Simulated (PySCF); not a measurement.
# C4H7F: NMR shifts, electronic excitations and K edges in gas and solvents, part 2 of 2

PySCF 2.14.0. Atoms count from 0. The steps go on from the part before.

## Step 6: TDDFT and polarisability: CAM-B3LYP/def2-SVPD in chloroform

Job settings and geometry (Å):

```
{"job": {"kind": "uv", "xc": "CAM-B3LYP", "basis": "def2-SVPD", "solvent": "chloroform", "nstates": 6, "ntriplets": 0}, "charge": 0, "multiplicity": 1}
C      1.942815     0.059349     0.227005
C      0.549607    -0.467520     0.158356
C     -0.534726     0.276604    -0.063804
C     -1.949398    -0.163156    -0.157698
F     -0.407004     1.605631    -0.233087
H      1.961276     1.147472     0.078766
H      2.406099    -0.163627     1.202259
H      2.583082    -0.402540    -0.543078
H      0.386901    -1.540813     0.292215
H     -2.562798     0.359274     0.593981
H     -2.035875    -1.245310     0.002017
H     -2.367144     0.085223    -1.147103
```

With the program's defaults for keys left out, this is: TDDFT CAM-B3LYP/def2-SVPD, vertical, IEF-PCM chloroform (non-equilibrium linear response), core orbitals frozen in the response.

Output:

```text
coarse grid: 9776 points
cycle   1  E = -256.0888260671  dE =  4.963e-01  |g| = 4.546e-01  |ddm| = 5.330e+00
cycle   2  E = -256.0870674206  dE =  1.759e-03  |g| = 5.064e-01  |ddm| = 9.508e-01
cycle   3  E = -256.1307846330  dE = -4.372e-02  |g| = 4.591e-02  |ddm| = 5.120e-01
cycle   4  E = -256.1311789234  dE = -3.943e-04  |g| = 1.849e-02  |ddm| = 9.503e-02
cycle   5  E = -256.1312582472  dE = -7.932e-05  |g| = 4.922e-03  |ddm| = 3.800e-02
cycle   6  E = -256.1312632356  dE = -4.988e-06  |g| = 1.635e-03  |ddm| = 9.929e-03
final grid: 94040 points
cycle   7  E = -256.1756380307  dE = -2.481e-05  |g| = 4.883e-03  |ddm| = 7.918e-02
cycle   8  E = -256.1756361018  dE =  1.929e-06  |g| = 6.023e-03  |ddm| = 1.270e-02
cycle   9  E = -256.1756425970  dE = -6.495e-06  |g| = 3.468e-04  |ddm| = 5.344e-03
cycle  10  E = -256.1756426208  dE = -2.379e-08  |g| = 1.159e-04  |ddm| = 7.381e-04
cycle  11  E = -256.1756426243  dE = -3.472e-09  |g| = 1.265e-05  |ddm| = 2.819e-04
cycle  12  E = -256.1756426243  dE = -5.059e-11  |g| = 6.631e-06  |ddm| = 4.363e-05
converged SCF energy = -256.1756426243

Static polarisability (au): isotropic 63.455, principal 49.508 57.814 83.042

Singlet excitations
state   eV       nm        f      main configurations
  1   6.4730    191.5   0.00397   H->L 0.94
  2   7.1987    172.2   0.63954   H->L+1 0.97
  3   7.5008    165.3   0.00128   H->L+2 0.96
  4   7.7569    159.8   0.00305   H->L+3 0.93
  5   8.4797    146.2   0.00993   H->L+4 0.59, H->L+5 0.27
  6   8.7122    142.3   0.05495   H->L+5 0.64, H->L+4 0.31
```

It took 37 s on 1 thread, shared host.

This run: HOMO -8.20 eV, LUMO 1.42 eV; lowest singlet 6.47 eV.

## Step 7: Ultraviolet spectrum: CAM-B3LYP/def2-SVPD in water

The job, as its differences from that of step 6:

```diff
@@ -1,2 +1,2 @@
-{"job": {"kind": "uv", "xc": "CAM-B3LYP", "basis": "def2-SVPD", "solvent": "chloroform", "nstates": 6, "ntriplets": 0}, "charge": 0, "multiplicity": 1}
+{"job": {"kind": "uv", "xc": "CAM-B3LYP", "basis": "def2-SVPD", "solvent": "water", "nstates": 6, "ntriplets": 0}, "charge": 0, "multiplicity": 1}
 C      1.942815     0.059349     0.227005
```

Level: TDDFT CAM-B3LYP/def2-SVPD, vertical, IEF-PCM water (non-equilibrium linear response), core orbitals frozen in the response.

Output:

```text
coarse grid: 9776 points
cycle   1  E = -256.0903675875  dE =  4.948e-01  |g| = 4.528e-01  |ddm| = 5.334e+00
cycle   2  E = -256.0890986569  dE =  1.269e-03  |g| = 5.010e-01  |ddm| = 9.577e-01
cycle   3  E = -256.1318663001  dE = -4.277e-02  |g| = 4.511e-02  |ddm| = 5.104e-01
cycle   4  E = -256.1322444208  dE = -3.781e-04  |g| = 1.853e-02  |ddm| = 9.236e-02
cycle   5  E = -256.1323226203  dE = -7.820e-05  |g| = 5.167e-03  |ddm| = 3.671e-02
cycle   6  E = -256.1323281408  dE = -5.520e-06  |g| = 1.608e-03  |ddm| = 1.011e-02
final grid: 94040 points
cycle   7  E = -256.1766981371  dE = -2.494e-05  |g| = 4.747e-03  |ddm| = 7.923e-02
cycle   8  E = -256.1766964579  dE =  1.679e-06  |g| = 5.804e-03  |ddm| = 1.242e-02
cycle   9  E = -256.1767024267  dE = -5.969e-06  |g| = 3.299e-04  |ddm| = 5.066e-03
cycle  10  E = -256.1767024479  dE = -2.116e-08  |g| = 1.170e-04  |ddm| = 7.216e-04
cycle  11  E = -256.1767024514  dE = -3.529e-09  |g| = 1.518e-05  |ddm| = 2.851e-04
cycle  12  E = -256.1767024515  dE = -7.014e-11  |g| = 8.907e-06  |ddm| = 4.886e-05
converged SCF energy = -256.1767024515

Static polarisability (au): isotropic 68.961, principal 54.946 62.924 89.013

Singlet excitations
state   eV       nm        f      main configurations
  1   6.4828    191.3   0.00380   H->L 0.94
  2   7.2463    171.1   0.61973   H->L+1 0.97
  3   7.5424    164.4   0.00150   H->L+2 0.96
  4   7.7923    159.1   0.00300   H->L+3 0.92
  5   8.4846    146.1   0.00656   H->L+4 0.53, H->L+5 0.32
  6   8.7328    142.0   0.05657   H->L+5 0.59, H->L+4 0.36
```

Wall time 36 s (1 thread, shared host).

In short: HOMO -8.20 eV, LUMO 1.42 eV; lowest singlet 6.48 eV.

## Step 8: Core excitations: BHandHLYP/aug-pcX-1+pcseg-1

The job, as its differences from that of step 7:

```diff
@@ -1,2 +1,2 @@
-{"job": {"kind": "uv", "xc": "CAM-B3LYP", "basis": "def2-SVPD", "solvent": "water", "nstates": 6, "ntriplets": 0}, "charge": 0, "multiplicity": 1}
+{"job": {"kind": "xas", "xc": "BHandHLYP", "basis": {"default": "aug-pcX-1", "H": "pcseg-1"}}, "charge": 0, "multiplicity": 1}
 C      1.942815     0.059349     0.227005
```

With the program's defaults for keys left out, this is: core-valence-separated TDA BHandHLYP/aug-pcX-1 H:pcseg-1, K edges, non-relativistic, gas phase.

Output:

```text
coarse grid: 9776 points
cycle   1  E = -256.2196651159  dE =  5.222e-01  |g| = 4.725e-01  |ddm| = 4.119e+00
cycle   2  E = -256.2279227983  dE = -8.258e-03  |g| = 4.797e-01  |ddm| = 7.480e-01
cycle   3  E = -256.2639714668  dE = -3.605e-02  |g| = 5.116e-02  |ddm| = 3.652e-01
cycle   4  E = -256.2644568470  dE = -4.854e-04  |g| = 2.021e-02  |ddm| = 7.841e-02
cycle   5  E = -256.2645550697  dE = -9.822e-05  |g| = 4.239e-03  |ddm| = 2.651e-02
cycle   6  E = -256.2645590342  dE = -3.965e-06  |g| = 1.628e-03  |ddm| = 5.035e-03
final grid: 94040 points
cycle   7  E = -256.2933975143  dE = -6.746e-05  |g| = 2.993e-03  |ddm| = 4.333e-02
cycle   8  E = -256.2933977178  dE = -2.035e-07  |g| = 2.500e-03  |ddm| = 6.024e-03
cycle   9  E = -256.2933990448  dE = -1.327e-06  |g| = 4.702e-04  |ddm| = 2.542e-03
cycle  10  E = -256.2933990834  dE = -3.864e-08  |g| = 1.965e-04  |ddm| = 5.557e-04
cycle  11  E = -256.2933990922  dE = -8.755e-09  |g| = 1.887e-05  |ddm| = 1.878e-04
cycle  12  E = -256.2933990922  dE = -6.150e-11  |g| = 1.378e-05  |ddm| = 3.074e-05
converged SCF energy = -256.2933990922

C K edge
   eV          f      from atoms
  283.264   0.05802   C1
  285.003   0.07066   C2
  285.529   0.00679   C0
  285.611   0.01575   C1
  285.694   0.00758   C3
  286.026   0.01372   C3
  286.052   0.01100   C0
  286.407   0.03036   C3
  286.425   0.02107   C0
  286.448   0.02156   C0
  286.733   0.00244   C1
  286.848   0.00679   C0
  287.046   0.00533   C1
  287.079   0.02073   C3
  287.179   0.00320   C1
  287.185   0.00195   C3
  287.547   0.00179   C0
  287.678   0.00419   C0
  287.693   0.04177   C2
  287.737   0.00065   C1

F K edge
   eV          f      from atoms
  686.222   0.01611   F4
  686.316   0.01009   F4
  687.356   0.01741   F4
  687.625   0.00389   F4
  688.101   0.00249   F4
  688.315   0.00457   F4
  688.573   0.00283   F4
  688.909   0.00168   F4
```

It took 30 s on 1 thread, shared host.

## Step 9: Comparing the runs: NMR shifts

Shifts (ppm) of some atoms, chosen among heavy atoms and hydrogens apart, means over like atoms, with basis size and wall time:

```csv
run,C2,C1,C3,C0,H8,H9,F4,functions,time
PBE0/pcSseg-1 in chloroform,166.0,107.6,20.5,11.7,4.70,1.96,-104.2,120,23 s
PBE0/pcSseg-1 in water,166.5,108.0,20.6,11.8,4.80,1.99,-105.2,120,21 s
```

The continuum's effect on the ground state:

```csv
solvent,ε,polarisation energy (Eh),μ (D)
chloroform,4.71,-0.0027,1.64
water,78.36,-0.0040,1.76
```

## Step 10: Comparing the runs: electronic excitations

Excitations and ground-state properties, with basis size and wall time:

```csv
run,lowest singlet (eV),brightest (eV),f,gap (eV),α (Å³),μ (D),functions,time
CAM-B3LYP/def2-SVPD,6.47,7.35,0.526,9.58,7.77,1.49,159,43 s
CAM-B3LYP/def2-SVPD in chloroform,6.47,7.20,0.640,9.62,9.40,1.80,159,37 s
CAM-B3LYP/def2-SVPD in water,6.48,7.25,0.620,9.63,10.22,1.95,159,36 s
```

The continuum's effect on the ground state:

```csv
solvent,ε,polarisation energy (Eh),μ (D)
chloroform,4.71,-0.0028,1.80
water,78.36,-0.0042,1.95
```

## Step 11: Outcome

What follows sums up all 2 parts.

```
                                                                          quantity                                                  value
                                                                       point group                                                     Cs
                                              rotational constants (main isotopes)                                   9.52, 3.63, 2.72 GHz
                                ¹³C shifts against TMS (PBE0/pcSseg-1, chloroform)                           166.0, 107.6, 20.5, 11.7 ppm
¹H shifts against TMS (PBE0/pcSseg-1, chloroform, means over atoms taken as alike)                                   4.70, 1.96, 1.70 ppm
                              ¹⁹F shifts against CFCl3 (PBE0/pcSseg-1, chloroform)                                             -104.2 ppm
                                              lowest singlet (CAM-B3LYP/def2-SVPD)                            6.47 eV (192 nm), f = 0.003
                                          brightest single state of those computed                            state 2, 7.35 eV, f = 0.526
                                                                          C K edge  first line 283.26 eV, strongest 285.00 eV (f = 0.071)
                                                                          F K edge  first line 686.22 eV, strongest 687.36 eV (f = 0.017)
                                                          range of the shift of F4                                   -105.2 to -104.2 ppm
                                                       range of the lowest singlet                                        6.47 to 6.48 eV
```

The most deshielded hydrogen is H8 (hydrogen on an alkene CH), at 4.70 ppm: attached to an sp2 carbon and in the plane of the double bond. At PBE0/pcSseg-1: Shielding is most anisotropic at F4 (span 219 ppm, paramagnetic term -194 ppm). The lowest singlet, at 6.47 eV, is HOMO→LUMO 0.93 and is weak; of the 6 states computed, the strongest absorption comes from state 2 at 7.35 eV. At the C edge the strongest single line lifts a 1s electron of C2 into several orbitals, led by LUMO+3 (weight 0.38), 1.7 eV above the first line. At the F edge the strongest single line lifts a 1s electron of F4 into several orbitals, led by LUMO+2 (weight 0.40), 1.1 eV above the first line. Absolute edge energies from this method are off by several eV; spacings are better. In ppm, F4 moves most: its shift spreads over 1.0 ppm, from -105.2 (PBE0/pcSseg-1 in water) to -104.2 (PBE0/pcSseg-1 in chloroform). The continuum holds electrostatics alone: no hydrogen bonds to the solvent, and the gas-phase geometry is kept. The lowest singlet runs from 6.47 eV (CAM-B3LYP/def2-SVPD) to 6.48 eV (CAM-B3LYP/def2-SVPD in water), while the orbital gap spans 9.58 to 9.63 eV. The lowest state need not be the same one in every run.
